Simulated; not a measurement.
System: allene, C₃H₄, charge 0, multiplicity 1. SMILES: C=C=C
Geometry from a B3LYP-D3(BJ)/def2-TZVP optimisation:
```xyz
7

C      0.0000     0.0000     0.0000
C     -0.0052     0.0000     1.3001
C      0.0052     0.0000    -1.3001
H     -0.0108     0.9262     1.8632
H     -0.0040    -0.9263     1.8631
H      0.9337     0.0035    -1.8595
H     -0.9188    -0.0034    -1.8668
```

Wanted: enthalpy of formation at 298 K, in kcal/mol. Terms: dispersion terms only where a functional's name holds one; open shells spin-unrestricted; 6-311+G** with 5d; non-relativistic; spin-orbit terms left out. Ab initio and DFT rows: single points at B3LYP-D3(BJ) geometries, with unscaled harmonic terms from B3LYP/6-31G* at its own minima, enthalpies of formation by atomisation with measured atoms.

```csv
species,coefficient,"E at B3LYP/6-311+G**, Eh","E at PBE/def2-TZVPD, Eh","H(298 K) - E, kcal/mol"
C=C=C,+1,-116.69532,-116.53939,37.76
C atom,-3,-37.85727,-37.79605,-
H atom,-4,-0.50216,-0.49962,-
```

The atoms take no thermal term, since their enthalpies of formation at 0 K are used: the result is the sum of coefficient times E, plus the molecule's thermal term, plus number times (enthalpy of formation minus H(298) - H(0)) over the atoms. Measured values of the atoms (G2/97 table in ASE), kcal/mol:

| atom | number | enthalpy of formation of the gas at 0 K | H(298) - H(0) of the element's standard state |
|---|---|---|---|
| C | 3 | 169.98 | 0.25 |
| H | 4 | 51.63 | 1.01 |

Measured values: Active Thermochemical Tables 1.112 (ions: stationary electron), as tabulated in the package chemicals; they hold spin-orbit and core effects, anharmonicity.  Value to compare with, the measured value: 45.4 kcal/mol. 1 Eh = 627.5095 kcal/mol.

### Question
Compute it at each level from the table, and compare with the measured value.

### Answer

- B3LYP/6-311+G**: the sum of coefficient times E is -1.11487 Eh, or -699.59 kcal/mol; the thermal terms add 37.76; the atoms' measured terms add 711.67. Result: 49.8 kcal/mol. Its error against the measured value is 4.4 kcal/mol.
- PBE/def2-TZVPD: the sum of coefficient times E is -1.15276 Eh, or -723.37 kcal/mol; the thermal terms add 37.76; the atoms' measured terms add 711.67. Result: 26.1 kcal/mol. Its error against the measured value is -19.3 kcal/mol.
